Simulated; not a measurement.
# H6Si3: molecular dynamics, part 2 of 2

Purpose: to follow the molecule's vibrations and see whether its bonds hold. The start is relaxed first. Runs: 97 steps of 1 fs under a Langevin thermostat at 300 K; 40 steps of 3 fs at constant energy, with velocities drawn for 50 K; 100 steps of 0.5 fs at constant energy, with velocities drawn for 400 K. SMILES of the start: [SiH2]=[SiH][SiH3].

RKS PBE/def2-SVP.

## (9) Snapshots as a file

Positions (Å) and forces (eV/Å):

```xyz
9
time_fs=15.0 T=35 dE=0.0155
Si   -1.104    1.050   -1.495   -0.128   -0.005   -0.062
Si    0.112    0.898    0.289    0.108    0.057    0.117
Si    0.787   -1.215    1.025    0.142    0.007    0.312
H    -2.155    0.019   -1.783    0.004   -0.009   -0.062
H    -1.445    2.414   -2.017   -0.063    0.027   -0.075
H     1.034    2.079    0.470    0.046   -0.129    0.059
H     2.189   -1.562    0.600    0.007    0.036   -0.025
H    -0.150   -2.245    0.469   -0.100   -0.018   -0.053
H     0.746   -1.294    2.542   -0.017    0.034   -0.212
9
time_fs=30.0 T=32 dE=0.0201
Si   -1.117    1.066   -1.503   -0.027    0.061   -0.075
Si    0.110    0.882    0.282    0.197    0.059    0.141
Si    0.800   -1.219    1.041   -0.102    0.226    0.385
H    -2.199    0.088   -1.853    0.028   -0.104    0.060
H    -1.445    2.425   -2.038    0.004    0.104   -0.036
H     1.126    1.986    0.499   -0.140   -0.060   -0.067
H     2.222   -1.497    0.638    0.022   -0.058    0.028
H    -0.130   -2.218    0.437   -0.065   -0.202   -0.048
H     0.679   -1.275    2.565    0.083   -0.027   -0.387
9
time_fs=45.0 T=23 dE=0.0302
Si   -1.133    1.088   -1.516    0.358   -0.235    0.361
Si    0.114    0.866    0.281    0.017    0.327   -0.248
Si    0.805   -1.218    1.053    0.100   -0.083    0.632
H    -2.159    0.042   -1.830   -0.075    0.025   -0.029
H    -1.434    2.440   -2.074   -0.083    0.103   -0.050
H     1.152    1.960    0.466   -0.181   -0.116   -0.011
H     2.243   -1.499    0.711    0.049    0.052   -0.031
H    -0.035   -2.291    0.449   -0.195   -0.155   -0.098
H     0.683   -1.313    2.586    0.011    0.081   -0.526
9
time_fs=60.0 T=20 dE=0.0347
Si   -1.132    1.101   -1.511    0.007   -0.270    0.078
Si    0.111    0.861    0.263    0.136    0.279   -0.013
Si    0.811   -1.231    1.065    0.031    0.338    0.694
H    -2.175    0.072   -1.825   -0.016   -0.062   -0.016
H    -1.496    2.428   -2.089    0.027    0.181    0.001
H     1.102    2.000    0.457   -0.138   -0.222    0.018
H     2.265   -1.428    0.744    0.051   -0.056    0.005
H    -0.001   -2.321    0.463   -0.177   -0.201   -0.137
H     0.642   -1.274    2.603    0.080    0.013   -0.630
9
time_fs=75.0 T=15 dE=0.0404
Si   -1.133    1.103   -1.505   -0.069   -0.082   -0.127
Si    0.108    0.861    0.243    0.457   -0.012    0.420
Si    0.815   -1.235    1.073   -0.120    0.533    0.666
H    -2.170    0.078   -1.844   -0.034   -0.051   -0.033
H    -1.469    2.470   -2.000   -0.053    0.139   -0.069
H     1.082    1.995    0.533   -0.195   -0.191   -0.080
H     2.274   -1.439    0.781    0.063   -0.050    0.007
H     0.007   -2.313    0.445   -0.157   -0.235   -0.093
H     0.609   -1.246    2.611    0.109   -0.051   -0.691
9
time_fs=90.0 T=14 dE=0.0410
Si   -1.142    1.104   -1.510    0.202   -0.097    0.193
Si    0.121    0.848    0.245    0.155    0.239    0.079
Si    0.813   -1.221    1.073   -0.030   -0.059    0.822
H    -2.148    0.069   -1.904   -0.045   -0.029   -0.030
H    -1.473    2.495   -1.937   -0.089    0.111   -0.099
H     1.040    2.019    0.568   -0.179   -0.222   -0.085
H     2.265   -1.511    0.825    0.092    0.074   -0.046
H     0.014   -2.315    0.450   -0.185   -0.129   -0.135
H     0.597   -1.302    2.610    0.079    0.111   -0.699
9
time_fs=105.0 T=10 dE=0.0443
Si   -1.145    1.106   -1.507    0.127   -0.137    0.198
Si    0.134    0.837    0.248   -0.109    0.558   -0.202
Si    0.809   -1.218    1.073   -0.134    0.089    0.691
H    -2.117    0.069   -1.979    0.017   -0.110    0.044
H    -1.558    2.467   -1.964    0.049    0.145   -0.011
H     0.993    2.054    0.560   -0.132   -0.246   -0.032
H     2.264   -1.462    0.801    0.082   -0.082    0.021
H    -0.042   -2.247    0.404   -0.050   -0.184   -0.034
H     0.560   -1.249    2.603    0.149   -0.034   -0.675
9
time_fs=120.0 T=25 dE=0.0284
Si   -1.142    1.103   -1.493    0.087   -0.136    0.026
Si    0.131    0.848    0.235    0.231    0.304    0.158
Si    0.804   -1.219    1.070   -0.147   -0.022    0.576
H    -2.010   -0.022   -1.962   -0.085    0.017   -0.040
H    -1.530    2.465   -1.968   -0.059    0.055   -0.070
H     0.986    2.049    0.598   -0.146   -0.190   -0.030
H     2.256   -1.500    0.809    0.083    0.010   -0.016
H    -0.028   -2.281    0.411   -0.042   -0.046    0.010
H     0.580   -1.264    2.599    0.079    0.008   -0.614
```

On run 2: The temperature starts at 50 K and averages 21 K in the second half, where it ranges from 10 to 31 K; a mean near half the start is what vibrations about a minimum give, since they share energy equally between motion and strain. The total energy strays from its start by at most 1.11 meV/atom, 44 % of the mean kinetic energy, which is poor: the step of 3 fs is too long for the fastest motion. The bonding pattern survives the run.

## (10) Run 3

100 steps of 0.5 fs at constant energy, with velocities drawn for 400 K, from the relaxed start.

File input.yaml:

```yaml
crystal:
  periodic: [false, false, false]
  atoms:
    - { symbol: Si, position_ang: [-1.101999, 1.038842, -1.493715] }
    - { symbol: Si, position_ang: [0.11946, 0.913008, 0.303467] }
    - { symbol: Si, position_ang: [0.777523, -1.213738, 1.012939] }
    - { symbol: H, position_ang: [-2.071626, -0.066458, -1.798152] }
    - { symbol: H, position_ang: [-1.520872, 2.353394, -2.087333] }
    - { symbol: H, position_ang: [1.080837, 2.045078, 0.543917] }
    - { symbol: H, position_ang: [2.155279, -1.578507, 0.522592] }
    - { symbol: H, position_ang: [-0.220872, -2.205244, 0.478276] }
    - { symbol: H, position_ang: [0.782262, -1.286375, 2.51801] }
basis:
  gaussian: { orbitals: def2-SVP }
hamiltonian:
  xc: pbe
md:
  timestep: 0.5
  n_steps: 100
  ensemble: nve
  temperature: 400.0
  initial_velocities: maxwell_boltzmann
  seed: 200590
```

Launch:

```bash
dft run input.yaml --threads 1 --pin off --max-ram 2048MiB --backend cpu --events-out ev --progress --plain --runs-dir out
```

What it wrote, shortened:

```text
Warning: RAYON_NUM_THREADS=1 ignored (pool sized by the plan → 1); use --threads N
[...]
Functional definition: PBE
[...]
936 factors; their error is unknown
[...]
mean field -23708.79478269 eV, -871.2821378656 hartree, gradient 2.1e-5 eV, S^2 0.000000; 0 other end points of the search recorded, 0 dependent functions left out
[...]
reference -23708.79481931 eV, -871.2821392114 hartree; 24, 24 occupied and 60, 60 virtual orbitals, 936 factors
md step     0: t =     0.00 fs  T =   400.0 K  F+E_penalty+E_count = -23708.79478269 eV  E_kin = 0.361928 eV  conserved = -23708.43285469 eV  (25 SCF iters)
[...]
md step    12: t =     6.00 fs  T =   290.5 K  F+E_penalty+E_count = -23708.69547901 eV  E_kin = 0.262862 eV  conserved = -23708.43261664 eV  (28 SCF iters)
[...]
md step    24: t =    12.00 fs  T =   130.6 K  F+E_penalty+E_count = -23708.55003396 eV  E_kin = 0.118136 eV  conserved = -23708.43189793 eV  (22 SCF iters)
[...]
md step    36: t =    18.00 fs  T =   188.9 K  F+E_penalty+E_count = -23708.60299881 eV  E_kin = 0.170909 eV  conserved = -23708.43209013 eV  (29 SCF iters)
[...]
md step    48: t =    24.00 fs  T =   208.4 K  F+E_penalty+E_count = -23708.62099459 eV  E_kin = 0.188557 eV  conserved = -23708.43243735 eV  (29 SCF iters)
md step    49: t =    24.50 fs  T =   187.6 K  F+E_penalty+E_count = -23708.60204152 eV  E_kin = 0.169762 eV  conserved = -23708.43227910 eV  (30 SCF iters)
```

## (11) The log goes on: dynamics from the start

The log, continued, shortened:

```text
md step    50: t =    25.00 fs  T =   167.0 K  F+E_penalty+E_count = -23708.58321102 eV  E_kin = 0.151080 eV  conserved = -23708.43213129 eV  (29 SCF iters)
[...]
md step    62: t =    31.00 fs  T =   252.3 K  F+E_penalty+E_count = -23708.66101378 eV  E_kin = 0.228264 eV  conserved = -23708.43275009 eV  (30 SCF iters)
[...]
md step    74: t =    37.00 fs  T =   309.5 K  F+E_penalty+E_count = -23708.71283122 eV  E_kin = 0.280068 eV  conserved = -23708.43276276 eV  (28 SCF iters)
[...]
md step    86: t =    43.00 fs  T =   182.9 K  F+E_penalty+E_count = -23708.59748869 eV  E_kin = 0.165501 eV  conserved = -23708.43198760 eV  (29 SCF iters)
[...]
md step    98: t =    49.00 fs  T =   147.4 K  F+E_penalty+E_count = -23708.56528458 eV  E_kin = 0.133375 eV  conserved = -23708.43190935 eV  (30 SCF iters)
[...]
Total energy: -23708.56010790 eV, -871.2735137261 hartree
Atom 0 at    -1.088579     1.124045    -1.554674 Å, force    -0.238648    -1.095078     0.094832 eV/Å
Atom 1 at     0.021225     0.858490     0.288529 Å, force     0.324543    -0.381105     0.404498 eV/Å
Atom 2 at     0.860917    -1.253014     1.074271 Å, force    -0.910818     0.197611    -0.739053 eV/Å
Atom 3 at    -2.243471     0.232829    -1.927351 Å, force     0.195601    -0.218100     0.010204 eV/Å
Atom 4 at    -1.405697     2.429423    -2.078385 Å, force    -0.110837     1.210786    -0.289792 eV/Å
Atom 5 at     0.875541     2.059064     0.592289 Å, force     0.182707    -0.042897    -0.019694 eV/Å
Atom 6 at     1.902890    -1.941353     0.252791 Å, force    -0.016446    -0.026773    -0.317431 eV/Å
Atom 7 at    -0.320804    -2.141846     1.356808 Å, force    -0.049434    -0.096607    -0.342758 eV/Å
Atom 8 at     1.436127    -1.136868     2.386980 Å, force     0.623331     0.452164     1.199194 eV/Å
Dipole moment:     0.037350    -0.016259    -0.041043 e Å
```

Wall time 7.2 min (1 thread of Intel Xeon at 2.50GHz (Skylake/Cascade Lake), shared host); peak memory 0.12 GiB.

## (12) The trajectory

The trajectory, every 8 steps (energies from step 0):

```csv
time (fs),T (K),potential energy change (meV/atom),total energy change (meV/atom)
0.0,400,0.0,0.00
4.0,266,13.6,0.11
8.0,257,14.4,0.03
12.0,131,27.2,0.11
16.0,238,16.3,0.01
20.0,188,21.4,0.09
24.0,208,19.3,0.05
28.0,150,25.2,0.09
32.0,245,15.6,0.03
36.0,266,13.5,0.06
40.0,262,13.9,0.06
44.0,198,20.4,0.07
48.0,181,22.0,0.06
50.0,142,26.1,0.12
```

time (fs), T (K) and a bar:
```
      0.0        400 ##############################
      2.0        335 #######################
      4.5        268 ###############
      6.5        293 ##################
      8.5        234 ###########
     11.0        131 
     13.0        156 ###
     15.0        229 ###########
     17.5        204 ########
     19.5        177 #####
     21.5        235 ############
     24.0        208 #########
     26.0        136 #
     28.5        169 ####
     30.5        245 #############
     32.5        234 ###########
     35.0        222 ##########
     37.0        310 ####################
     39.0        305 ###################
     41.5        200 ########
     43.5        188 ######
     45.5        227 ###########
     48.0        181 ######
     50.0        142 #
```

## (13) Positions and forces

Positions (Å) and forces (eV/Å):

```xyz
9
time_fs=6.0 T=291 dE=0.0993
Si   -1.104    1.049   -1.491    0.043   -0.548    0.065
Si    0.118    0.882    0.309   -0.366    0.437   -0.252
Si    0.773   -1.190    1.010    0.039   -0.739   -0.065
H    -2.060   -0.015   -1.974    0.125   -0.019    0.231
H    -1.463    2.317   -2.146   -0.016    0.570   -0.142
H     1.113    1.986    0.528   -0.025    0.055   -0.003
H     2.143   -1.487    0.472    0.030   -0.152   -0.175
H    -0.241   -2.267    0.683    0.134    0.171   -0.275
H     0.916   -1.327    2.473    0.036    0.225    0.615
9
time_fs=12.5 T=141 dE=0.2354
Si   -1.105    1.055   -1.490   -0.004    0.918   -0.604
Si    0.112    0.854    0.312   -0.524    0.909   -0.418
Si    0.771   -1.175    1.008    0.923   -1.126    1.523
H    -2.014    0.026   -2.085   -0.066   -0.175    0.224
H    -1.392    2.413   -2.219    0.272   -0.749    0.582
H     1.135    1.941    0.510   -0.100    0.045    0.002
H     2.124   -1.443    0.367   -0.246   -0.169    0.017
H    -0.222   -2.280    0.804   -0.050    0.013   -0.334
H     1.056   -1.283    2.564   -0.206    0.334   -0.992
9
time_fs=19.0 T=173 dE=0.2062
Si   -1.106    1.070   -1.494    0.390   -1.111    0.477
Si    0.099    0.839    0.309   -0.563    0.842   -0.538
Si    0.779   -1.175    1.023    0.132   -0.901   -0.856
H    -1.983    0.011   -2.102   -0.057    0.034    0.192
H    -1.242    2.347   -2.138   -0.182    1.121   -0.524
H     1.124    1.919    0.495   -0.043    0.137    0.048
H     2.034   -1.468    0.254    0.125   -0.186   -0.032
H    -0.216   -2.280    0.802   -0.059    0.044   -0.037
H     1.144   -1.121    2.415    0.257    0.020    1.270
9
time_fs=25.0 T=167 dE=0.2116
Si   -1.103    1.076   -1.495    0.314    0.824   -0.416
Si    0.080    0.836    0.300   -0.147    0.682   -0.222
Si    0.791   -1.187    1.034    0.669   -0.370    0.495
H    -1.982    0.002   -2.056   -0.170    0.114   -0.005
H    -1.145    2.490   -2.151   -0.200   -0.871    0.293
H     1.091    1.940    0.495   -0.128    0.009    0.043
H     1.974   -1.551    0.155    0.013   -0.024    0.287
H    -0.232   -2.266    0.785   -0.027    0.066    0.308
H     1.263   -0.968    2.509   -0.325   -0.429   -0.784
9
time_fs=31.0 T=252 dE=0.1338
Si   -1.096    1.088   -1.500    0.083   -0.201   -0.204
Si    0.058    0.840    0.288    0.170    0.179    0.206
Si    0.810   -1.203    1.047    0.118    0.039   -0.344
H    -2.032    0.033   -2.006   -0.099    0.153   -0.058
H    -1.120    2.444   -2.111   -0.280    0.145   -0.190
H     1.023    1.971    0.511    0.008    0.070    0.047
H     1.929   -1.648    0.139    0.147    0.007    0.184
H    -0.262   -2.235    0.865   -0.104   -0.055    0.312
H     1.302   -0.943    2.444   -0.042   -0.337    0.047
9
time_fs=37.5 T=322 dE=0.0708
Si   -1.087    1.099   -1.508   -0.358   -0.047   -0.681
Si    0.038    0.848    0.278    0.584   -0.066    0.732
Si    0.830   -1.221    1.055   -0.481    0.009   -0.333
H    -2.123    0.118   -1.971    0.017    0.011   -0.032
H    -1.198    2.451   -2.136   -0.146    0.098   -0.012
H     0.947    2.023    0.544    0.024   -0.068   -0.011
H     1.932   -1.754    0.186    0.072   -0.026   -0.032
H    -0.318   -2.210    1.060    0.168    0.094    0.019
H     1.347   -1.029    2.433    0.119   -0.006    0.350
9
time_fs=44.0 T=198 dE=0.1836
Si   -1.083    1.109   -1.526   -0.728    0.743   -1.123
Si    0.025    0.855    0.278    0.597   -0.266    0.843
Si    0.846   -1.239    1.060    0.232    0.205    1.081
H    -2.207    0.208   -1.949    0.121   -0.171    0.008
H    -1.325    2.503   -2.169    0.171   -0.603    0.463
H     0.886    2.055    0.574    0.136   -0.069   -0.030
H     1.953   -1.862    0.232   -0.251    0.085   -0.024
H    -0.325   -2.162    1.264    0.012   -0.092   -0.290
H     1.423   -1.118    2.520   -0.289    0.169   -0.926
9
time_fs=50.0 T=142 dE=0.2347
Si   -1.089    1.124   -1.555   -0.239   -1.095    0.095
Si    0.021    0.859    0.288    0.325   -0.381    0.405
Si    0.861   -1.253    1.074   -0.911    0.198   -0.739
H    -2.244    0.233   -1.927    0.196   -0.218    0.010
H    -1.406    2.429   -2.078   -0.111    1.211   -0.290
H     0.875    2.059    0.592    0.183   -0.043   -0.020
H     1.903   -1.941    0.253   -0.016   -0.027   -0.317
H    -0.321   -2.142    1.357   -0.049   -0.097   -0.343
H     1.436   -1.137    2.387    0.623    0.452    1.199
```

On run 3: The temperature starts at 400 K and averages 214 K in the second half, where it ranges from 129 to 325 K. About half is expected from a start at a minimum: kinetic energy passes into potential energy until both shares match. The total energy strays from its start by at most 0.12 meV/atom, 0.5 % of the mean kinetic energy, so a step of 0.5 fs is short enough over this time. No bond forms or breaks.

## (14) Outcome

The summary covers parts 1 to 2.

```
                                 quantity                                    value
                  relaxation of the start                  6 moves, 0.219 eV lower
                            run 1: length                         97 steps of 1 fs
  run 1: temperature, first and last step                            267 and 269 K
          run 1: temperature, second half            mean 174 K, from 118 to 269 K
     run 1: potential energy, second half  +18 meV/atom from this run's first step
            run 1: bonds formed or broken                                        0
                            run 2: length                         40 steps of 3 fs
  run 2: temperature, first and last step                              50 and 25 K
          run 2: temperature, second half               mean 21 K, from 10 to 31 K
     run 2: potential energy, second half   +3 meV/atom from this run's first step
run 2: largest change of the total energy                            1.11 meV/atom
            run 2: bonds formed or broken                                        0
                            run 3: length                      100 steps of 0.5 fs
  run 3: temperature, first and last step                            400 and 142 K
          run 3: temperature, second half            mean 214 K, from 129 to 325 K
     run 3: potential energy, second half  +19 meV/atom from this run's first step
run 3: largest change of the total energy                            0.12 meV/atom
            run 3: bonds formed or broken                                        0
```

**Reading.** Mean temperatures of the second halves: 174 K, 21 K, 214 K. No bond formed or broke in any run. A run of 50 fs with 9 atoms shows the motion but fixes no equilibrium value. The nuclei move classically, without zero-point motion, which matters most for hydrogen.
